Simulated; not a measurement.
System: antifluorite Mg₂Si. Method: r²SCAN (PAW).

Run with plane-wave cutoff 560 eV, 10×10×10 k mesh, Fermi–Dirac smearing 0.01 eV, scalar-relativistic PAW data made under PBE.

Computed at the level's own relaxed cell.

```xyz
3
Lattice="0.0000 3.1690 3.1690 3.1690 0.0000 3.1690 3.1690 3.1690 0.0000" Properties=species:S:1:pos:R:3 pbc="T T T"
Mg     1.5845     1.5845     1.5845
Mg     4.7535     4.7535     4.7535
Si     0.0000     0.0000     0.0000
```

Problem. List the 5 lowest band energies at Γ above −25 eV (eV, relative to the valence band maximum), grouping those that round alike.

Solution. At Γ: -9.54, 0.00 (×3), 2.50.
